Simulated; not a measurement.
# Relaxing RbSb₂

Computed with DFT PBE, scalar-relativistic, plane waves, PAW. Cutoff 420 eV, Γ-centred k mesh, Gaussian smearing, no spin polarisation in the final step.

RbSb₂ was placed on the Cu2Sb structure type (P4/nmm, No. 129), with Rb in place of Sb, Sb in place of Cu, at a guessed volume.

```
CELL_PARAMETERS angstrom
5.40159 0.00000 0.00000
0.00000 5.40159 0.00000
0.00000 0.00000 8.24176
ATOMIC_POSITIONS crystal
Rb 0.00000 0.50000 0.70000
Rb 0.50000 0.00000 0.30000
Sb 0.00000 0.00000 0.00000
Sb 0.50000 0.50000 0.00000
Sb 0.00000 0.50000 0.27000
Sb 0.50000 0.00000 0.73000
```

Cell and atoms relax at zero pressure; the relaxation can't lower the symmetry of the start. After a coarse first stage the cell is made exact in the group found at 0.06 Å.

Energies over the elements count from the elements' standard structures at the same level, with no empirical corrections.

Q: Which crystal results?

A: It keeps P4/nmm (No. 129), but not the shape of the type it started on. Conventional cell: a = 5.766 Å, c = 7.554 Å. Around Rb lie 6 Sb at 3.69–3.87 Å, 4 Sb at 4.33 Å and 4 Rb at 4.74 Å; Sb on Wyckoff site a (2 atoms of the primitive cell) is coordinated by 4 Sb at 3.09 Å, 4 Rb at 3.86 Å and 4 Sb at 4.08 Å; Sb on Wyckoff site c (2 atoms of the primitive cell) has 4 Sb at 3.09 Å.

Space group P4/nmm:1 (No. 129). a = 5.766 Å, b = 5.766 Å, c = 7.554 Å, α = 90.00°, β = 90.00°, γ = 90.00°
```
atom site symmetry x y z
  Rb    2c       4mm  0.0000  0.5000  0.6601
  Sb    2a      -4m2  0.0000  0.0000  0.0000
  Sb    2c       4mm  0.0000  0.5000  0.1480
```

Q: What are its volume, energy, density and gap?

A: The volume per atom is 41.85 Å³ and the density is 4.35 g/cm³. The energy over the elements is -0.23 eV/atom and the gap on the 8×8×6 mesh is 0 eV (a metal).

The final run used a 8×8×6 mesh on its 6-atom cell and 0.10 eV smearing. The k mesh leaves about 4 meV/atom of noise in metals. Spin–orbit coupling is left out. Symmetry constrained the relaxation, so the result can be a saddle point.

Cost: 3 runs of about 5.9 core-minutes in all, on Intel Xeon Platinum 8488C (Sapphire Rapids) (shared hosts).